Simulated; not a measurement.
## Cost against result

The pair of NH₄⁺ (SMILES [NH4+], atoms 1–5) and CH₂O₂ (SMILES OC=O, atoms 6–10), both closed shells, in one local arrangement (a lower one may exist), relaxed at PBE0-D4/def2-TZVP:

```
10
angstrom
N 0.1905 0.2010 -1.7792
H 0.6058 1.0980 -2.0356
H 0.2286 0.0737 -0.7336
H 0.7066 -0.5501 -2.2400
H -0.7785 0.1808 -2.1004
O 0.3520 -0.1315 0.9501
C -0.5985 -0.1997 1.9484
O -0.3183 -0.3472 3.0829
H 1.2155 -0.2272 1.3867
H -1.6038 -0.0978 1.5206
```

Interaction energies are counterpoise-corrected; the time is that of the whole pair.

Basis: as named in each row; cores frozen in the correlated methods. B3LYP uses VWN-RPA correlation. Extrapolation: Hartree–Fock as exp(−7.88 √X), correlation as X^−2.97.

Times are rough, for one single point on 4 threads of a shared host (Intel Xeon Platinum 8375C).

The estimate by CCSD(T) at an estimated basis limit (MP2 extrapolated from triple and quadruple zeta, plus CCSD(T) − MP2 in triple zeta) is -46.9 kJ/mol.

| method | basis | time (s) | interaction energy (kJ/mol) | method less estimate |
| --- | --- | --- | --- | --- |
| HF | STO-3G | under 1 | -66.0 | -19.1 |
| PBE-D4 | STO-3G | under 1 | -95.2 | -48.4 |
| SPW92 | def2-SVP | under 1 | -68.9 | -22.0 |
| B3LYP-D4 | 6-31G | under 1 | -69.0 | -22.1 |
| PBE-D4 | def2-SVP | under 1 | -55.9 | -9.0 |
| PBE0-D4 | def2-SVP | under 1 | -54.1 | -7.2 |
| revPBE-D4 | def2-TZVPPD | 1 | -45.9 | 1.0 |
| wB97M-V | def2-SVP | 1 | -52.7 | -5.9 |
| BLYP-D4 | def2-TZVPPD | 1 | -47.8 | -0.9 |
| PBE-D4 | def2-TZVPPD | 2 | -49.9 | -3.0 |
| CCSD(T) | def2-SVP | 2 | -46.0 | 0.8 |
| PBE0-D4 | def2-TZVPPD | 2 | -48.5 | -1.6 |
| HSE06-D4 | def2-TZVPPD | 2 | -48.4 | -1.5 |
| B3LYP-D4 | def2-TZVPPD | 2 | -47.9 | -1.1 |
| r2SCAN-D4 | def2-TZVPPD | 2 | -46.5 | 0.4 |
| B2PLYP | def2-TZVPPD | 4 | -45.0 | 1.9 |
| wB97X-V | def2-TZVPPD | 4 | -45.0 | 1.8 |
| B97M-V | def2-TZVPPD | 4 | -46.0 | 0.8 |
| wB97M-V | def2-TZVPPD | 5 | -45.6 | 1.3 |
| MP2 | def2-QZVPPD | 11 | -47.0 | -0.2 |
| CCSD(T) | def2-TZVPPD | 61 | -44.8 | 2.1 |

T1 diagnostic: at most 0.017.
